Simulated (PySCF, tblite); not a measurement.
**urea and hydrogen fluoride**

A gas-phase complex of urea and hydrogen fluoride; neutral, singlet. The structure comes from a short search (4 tight-binding starts) and was relaxed by PBE0-D3(BJ)/def2-SVP; another way of binding may lie lower. No frequency run checks that it is a minimum.

```tsv
part	name	SMILES	atoms	charge	multiplicity
1	urea	NC(N)=O	1–8	0	1
2	hydrogen fluoride	F	9–10	0	1
```

Coordinates in Å:
```
N1      1.162   -0.155   -0.050
C2      0.024    0.570    0.137
N3     -1.148   -0.020   -0.201
O4      0.075    1.717    0.595
H5      1.126   -1.161   -0.137
H6      2.002    0.246    0.342
H7     -1.958    0.600   -0.160
H8     -1.177   -0.837   -0.792
F9     -2.292    2.405    0.379
H10    -1.340    2.317    0.537
```

```tsv
contact	kind (by geometry)	distance (Å)	angle (°)
H10···O4	hydrogen bond	1.538	161
H7···F9	hydrogen bond	1.914	136
```

Interaction energies are complex less parts, with the parts frozen as they stand in it; counterpoise-corrected, in kcal/mol (PySCF).

(1) Give the interaction energy at each level run.

(2) What holds them together? Decompose the PBE0-D3(BJ)/def2-TZVP energy: frozen parts, their antisymmetrised product, then relaxation.

The parts were also relaxed and run alone, at the levels used for the complex: shieldings by PBE0/pcSseg-1.

Values alone: F9–H10 bond (Å): 0.920; shielding of H10 (ppm): 29.25; shielding of O4 (ppm): 0.7; shielding of H7 (ppm): 28.19; shielding of F9 (ppm): 410.5.

(3) What does binding change?

Results:

(1) 
```json
{"level": "PBE0-D3(BJ)/def2-TZVP", "interaction": "-17.62", "superposition error removed": "-1.09"}
{"level": "BLYP-D3(BJ)/def2-TZVP", "interaction": "-15.82", "superposition error removed": "-1.54"}
```

(2) electrostatic -30.0, Pauli repulsion +32.3, orbital relaxation -20.3, dispersion correction -0.7 kcal/mol, which sum to the value before the counterpoise correction; the Pauli term holds the exchange-correlation of the frozen density too. Of the attraction, 59 % is electrostatic, 40 % is orbital relaxation, 1 % is dispersion correction.

(3) 
```tsv
property	alone	in the complex	change
F9–H10 bond (Å)	0.920	0.969	+0.049
shielding of H10 (ppm)	29.25	20.94	-8.31
shielding of O4 (ppm)	0.7	62.4	+61.7
shielding of H7 (ppm)	28.19	24.86	-3.33
shielding of F9 (ppm)	410.5	397.8	-12.7
```

Density functionals tend to overstate the lengthening and the red shift of so strongly bound an X–H bond.

The 3 runs behind this took 98 s in all, one thread each of Intel Xeon Platinum 8259CL on a shared host, launched as `OMP_NUM_THREADS=1 python cluster_run.py task.json out`.
